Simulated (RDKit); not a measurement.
# C3H6S (SMILES CCC=S) at 3 levels

We compute a comparison of 3 runs (MMFF94, UFF, extended Hückel) of C3H6S. Input form: a Python script.

The results are computed with RDKit 2026.09.1.

1 further run of the same task is left out (set aside as unsound or not needed).

**1. The system as given**

The species is C3H6S (10 atoms), meant as a singlet with charge 0. SMILES: `CCC=S`. Geometry: relaxed at GFN2-xTB. This is one conformer, not always the lowest.

Bond lengths: C1–C2 1.528 Å, C2–C3 1.483 Å, C3–S4 1.614 Å, C1–H5 1.087 Å, C1–H6 1.087 Å, C1–H7 1.088 Å, C2–H8 1.091 Å, C2–H9 1.097 Å, C3–H10 1.087 Å. Some angles: C1–C2–C3 111.8°, C2–C3–S4 124.8°, C1–C2–H8 110.8°, C1–C2–H9 108.7°, C3–C2–H8 109.8°, C3–C2–H9 107.7°, C2–C1–H5 110.3°, C2–C1–H6 110.1°, C2–C1–H7 110.7°, C2–C3–H10 116.0°.

**2. The energy at MMFF94 (run 1)**

The input, mol.sdf:

```

     RDKit          3D

 10  9  0  0  0  0  0  0  0  0999 V2000
   -0.5482    1.0609    0.0771 C   0  0  0  0  0  0  0  0  0  0  0  0
   -0.2234   -0.4026    0.3753 C   0  0  0  0  0  0  0  0  0  0  0  0
    0.9336   -0.8830   -0.4188 C   0  0  0  0  0  0  0  0  0  0  0  0
    0.9795   -2.2797   -1.2264 S   0  0  0  0  0  0  0  0  0  0  0  0
   -0.8296    1.1804   -0.9664 H   0  0  0  0  0  0  0  0  0  0  0  0
   -1.3757    1.3935    0.6980 H   0  0  0  0  0  0  0  0  0  0  0  0
    0.3127    1.6945    0.2782 H   0  0  0  0  0  0  0  0  0  0  0  0
   -1.0902   -1.0386    0.1869 H   0  0  0  0  0  0  0  0  0  0  0  0
    0.0392   -0.4959    1.4358 H   0  0  0  0  0  0  0  0  0  0  0  0
    1.8020   -0.2295   -0.4397 H   0  0  0  0  0  0  0  0  0  0  0  0
  2  1  1  0
  3  2  1  0
  4  3  2  0
  5  1  1  0
  6  1  1  0
  7  1  1  0
  8  2  1  0
  9  2  1  0
 10  3  1  0
M  END
$$$$
```

The input, run.py:

```python
import json
import numpy as np
from rdkit import Chem
from rdkit.Chem import AllChem

mol = Chem.MolFromMolFile("mol.sdf", removeHs=False)
symbols = [a.GetSymbol() for a in mol.GetAtoms()]
start = mol.GetConformer().GetPositions().copy()

props = AllChem.MMFFGetMoleculeProperties(mol, mmffVariant="MMFF94")
ff = AllChem.MMFFGetMoleculeForceField(mol, props)
e = ff.CalcEnergy()
g = np.array(ff.CalcGrad()).reshape(-1, 3)
print(f"MMFF94 energy {e:.5f} kcal/mol, gradient norm {np.linalg.norm(g):.4f} kcal/mol/angstrom")
print("atom  type  charge   gradient")
for i, a in enumerate(symbols):
    print(f"{a:<2}{i + 1:<3} {props.GetMMFFAtomType(i):4d} {props.GetMMFFPartialCharge(i):8.4f}  " + " ".join(f"{c:9.4f}" for c in g[i]))
names = ["Bond", "Angle", "StretchBend", "Oop", "Torsion", "VdW", "Ele"]
terms = []
for name in names:
    for other in names:
        getattr(props, f"SetMMFF{other}Term")(other == name)
    terms.append(AllChem.MMFFGetMoleculeForceField(mol, props).CalcEnergy())
    print(f"{name:<12} {terms[-1]:11.5f} kcal/mol")
json.dump(dict(symbols=symbols, start=start.tolist(), energy=e, gradient=g.tolist(), charges_other=[props.GetMMFFPartialCharge(i) for i in range(len(symbols))], atom_types=[str(props.GetMMFFAtomType(i)) for i in range(len(symbols))], energy_term_names=names, energy_terms=terms), open("results.json", "w"))
```

On the command line:

```sh
$ python run.py
```

Standard output:

```text
MMFF94 energy 3.84876 kcal/mol, gradient norm 62.9953 kcal/mol/angstrom
atom  type  charge   gradient
C 1      1   0.0000    -2.2414   13.2853   -0.3232
C 2      1   0.0610     9.2161   -2.6982   -9.4702
C 3      3   0.2590    -6.7439  -33.9864   -6.6791
S 4     16  -0.3800     2.3753   40.5442   20.7157
H 5      5   0.0000     0.6433   -1.6382    4.9646
H 6      5   0.0000     3.8903   -1.9613   -2.8231
H 7      5   0.0000    -3.5369   -3.5252   -0.1301
H 8      5   0.0000     5.2834   -1.5097   -1.6242
H 9      5   0.0000    -0.0073   -0.3546    0.1766
H 10     5   0.0600    -8.8789   -8.1559   -4.8070
Bond             1.23463 kcal/mol
Angle            1.21289 kcal/mol
StretchBend     -0.06726 kcal/mol
Oop              0.00021 kcal/mol
Torsion         -1.90766 kcal/mol
VdW              3.37595 kcal/mol
Ele              0.00000 kcal/mol
```

It took 0.2 s on 1 thread of Intel Xeon Platinum 8488C (Sapphire Rapids), shared host.

**3. A single-point energy at UFF (run 2)**

mol.sdf is that of step 2.

The input, ff.py:

```python
import json
import numpy as np
from rdkit import Chem
from rdkit.Chem import AllChem

mol = Chem.MolFromMolFile("mol.sdf", removeHs=False)
symbols = [a.GetSymbol() for a in mol.GetAtoms()]
start = mol.GetConformer().GetPositions().copy()

ff = AllChem.UFFGetMoleculeForceField(mol)
e = ff.CalcEnergy()
g = np.array(ff.CalcGrad()).reshape(-1, 3)
print(f"UFF energy {e:.5f} kcal/mol, gradient norm {np.linalg.norm(g):.4f} kcal/mol/angstrom")
json.dump(dict(symbols=symbols, start=start.tolist(), energy=e, gradient=g.tolist()), open("results.json", "w"))
```

On the command line:

```sh
$ python ff.py
```

Standard output:

```text
UFF energy 23.23426 kcal/mol, gradient norm 289.4025 kcal/mol/angstrom
```

Run time: 0.2 s. Hardware: 1 thread of Intel Xeon Platinum 8488C (Sapphire Rapids), shared host.

**4. The charge distribution at extended Hückel (run 3)**

The input, mol.xyz:

```xyz
10

C     -0.548180     1.060900     0.077080
C     -0.223400    -0.402640     0.375290
C      0.933560    -0.883050    -0.418770
S      0.979490    -2.279740    -1.226440
H     -0.829570     1.180430    -0.966370
H     -1.375740     1.393530     0.698050
H      0.312740     1.694540     0.278200
H     -1.090180    -1.038550     0.186890
H      0.039220    -0.495890     1.435750
H      1.802050    -0.229520    -0.439680
```

The input, run.py:

```python
import json
import numpy as np
from rdkit import Chem
from rdkit.Chem import AllChem
from rdkit.Chem import rdDetermineBonds
from rdkit.Chem import rdEHTTools

molecule = Chem.MolFromXYZFile("mol.xyz")
symbols = [a.GetSymbol() for a in molecule.GetAtoms()]
start = molecule.GetConformer().GetPositions().copy()

ok, res = rdEHTTools.RunMol(molecule, keepOverlapAndHamiltonianMatrices=True)
if not ok:
    raise RuntimeError("the extended Hueckel run failed")
eps = np.array(res.GetOrbitalEnergies())
nel = res.numElectrons
homo = (nel + 1) // 2 - 1
print(f"{res.numOrbitals} orbitals, {nel} valence electrons, sum of one-electron energies {res.totalEnergy:.4f} eV")
for i in range(max(0, homo - 3), min(len(eps), homo + 6)):
    print(f"{i + 1:4d} {eps[i]:10.4f} eV", "(HOMO)" if i == homo else "(LUMO)" if i == homo + 1 else "")
q = np.array(res.GetAtomicCharges())
print("Mulliken charges:", " ".join(f"{a}{i + 1}={c:+.3f}" for i, (a, c) in enumerate(zip(symbols, q))))
op = res.GetReducedOverlapPopulationMatrix()
pairs = [(k, i, op[i * (i + 1) // 2 + k]) for i in range(len(symbols)) for k in range(i) if abs(op[i * (i + 1) // 2 + k]) > 0.1]
print("reduced overlap populations above 0.1")
for k, i, p in pairs:
    print(f"  {symbols[k]}{k + 1}-{symbols[i]}{i + 1} {p:7.3f}")
json.dump(dict(symbols=symbols, start=start.tolist(), energy=res.totalEnergy * 23.060548, homo=eps[homo], lumo=eps[homo + 1] if homo + 1 < len(eps) else None, orbital_energies=eps.round(4).tolist(), charges_mulliken=q.tolist(), bond_orders=[[k + 1, i + 1, round(p, 4)] for k, i, p in pairs], nel=nel), open("results.json", "w"))
```

On the command line:

```sh
$ python run.py
```

Standard output:

```text
22 orbitals, 24 valence electrons, sum of one-electron energies -406.7590 eV
   9   -14.3444 eV
  10   -12.5745 eV
  11   -12.3358 eV
  12   -10.5425 eV (HOMO)
  13    -8.6565 eV (LUMO)
  14     2.8510 eV
  15     3.4374 eV
  16     4.1219 eV
  17     6.7434 eV
Mulliken charges: C1=-0.061 C2=-0.007 C3=-0.062 S4=+0.015 H5=+0.021 H6=+0.020 H7=+0.022 H8=+0.014 H9=+0.025 H10=+0.013
reduced overlap populations above 0.1
  C1-C2   0.736
  C2-C3   0.811
  C3-S4   1.137
  C1-H5   0.794
  C1-H6   0.793
  C1-H7   0.794
  C2-H8   0.797
  C2-H9   0.779
  C3-H10   0.794
```

It took 0.2 s on 1 thread of Intel Xeon Platinum 8488C (Sapphire Rapids), shared host.

Atomic charges (e):

```
atom  Mulliken
  C1    -0.061
  C2    -0.007
  C3    -0.062
  S4    +0.015
  H5    +0.021
  H6    +0.020
  H7    +0.022
  H8    +0.014
  H9    +0.025
 H10    +0.013
```

**5. All runs side by side**

```
run            level        task  energy (Eh)  largest force (eV/Å)  wall time
  1           MMFF94      energy     0.006133                 1.977      0.2 s
  2              UFF      energy     0.037026                 9.070      0.2 s
  3  extended Hückel  properties   -14.948119                     –      0.2 s
```

**6. Outcome**

```
                      quantity         value
run 3: sum of orbital energies  -14.94812 Eh
            run 3: HOMO energy     -10.54 eV
            run 3: LUMO energy      -8.66 eV
          run 3: HOMO–LUMO gap       1.89 eV
```

**Reading.** Force-field and semi-empirical energies have zeros of their own, so their totals don't compare. All runs together took 0.6 s, the longest 0.2 s.
